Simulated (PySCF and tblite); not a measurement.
Values are calculated unless marked as measured or tabulated.
1,3-Pentadiene, (E)-, C5H8, numbered as in [CH2:1]=[CH:2]/[CH:3]=[CH:4]/[CH3:5].

Geometries PBE0-D3(BJ)/def2-SVP; weights from B3LYP-D3(BJ)/def2-TZVP energies and GFN2-xTB thermal corrections, with symmetry numbers and mirror pairs. Conformers within 3 kcal/mol (GFN2-xTB free energy) were kept, 8 at most. (PySCF 2.14, tblite 0.8.)

Rotational constants are equilibrium values for the commonest isotopes; dipoles come from the energy level named.

Torsions listed: C1–C2–C3–C4. Of a mirror pair one member is shown.

```csv
conformer,shape,symmetry,weight %
1,180°,Cs,99.2
2,29°,C1 (pair),0.8
```

Sets of constants, in random order:

```json
{"set": "P", "A (MHz)": "18096", "B (MHz)": "2494", "C (MHz)": "2244", "abs μa (D)": "0.56", "abs μb (D)": "0.03", "abs μc (D)": "0.03"}
{"set": "Q", "A (MHz)": "28676", "B (MHz)": "2155", "C (MHz)": "2029", "abs μa (D)": "0.68", "abs μb (D)": "0.08", "abs μc (D)": "0.00"}
```

Problem. Match each set to its conformer.

Solution. P is conformer 2, Q is conformer 1.

Timing: the calculation behind this (13 atoms in its input) needed 3 min of wall time on one thread of Arm Neoverse V2. The host was shared, so the time is rough.
